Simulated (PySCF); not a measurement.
HLi, triplet, at the geometry of the source list (a higher spin typed on purpose: for a closed-shell molecule this is an excited state). Base run: R2SCAN/3-21G (PySCF).

Here is a job for PySCF.
```python
from pyscf import gto, scf, dft

mol = gto.Mole()
mol.atom = '''
    Li    0.38270000    0.11610000   -0.55960000
    H    -0.38270000   -0.11610000    0.55960000
'''
mol.basis = '3-21g'
mol.spin = 2
mol.verbose = 4
mol.build()

mf = dft.UKS(mol)
mf.xc = 'r2scan'
mf.kernel()
```

Variants of this job, named by their change:

```
change                                     ΔE vs base (µEh)  grid points  electrons on the grid
-----------------------------------------  ----------------  -----------  ---------------------
base                                                    0.0        23536                4.00000
grids.radi_method = delley                             -8.8        22744                4.00004
grids.level = 2                                       -34.9        16224                4.00000
grids.becke_scheme = stratmann                         -1.1        23536                4.00000
grids.atom_grid = (75, 302)                            -0.1        28560                4.00000
grids.prune = dft.gen_grid.treutler_prune              -8.8        20656                4.00003
grids.radi_method = gauss_chebyshev                   -16.0        21808                4.00000
grids.atom_grid = (99, 590)                            -9.8        63592                4.00000
grids.atom_grid = (50, 194)                           -17.1        12984                4.00001
grids.radi_method = mura_knowles                       -9.7        21552                4.00000
grids.prune = off                                      -2.7        37752                4.00000
```

Open shells are given as the SCF converged; they aren't shown to be the lowest states, and a large step between rows can be another state.
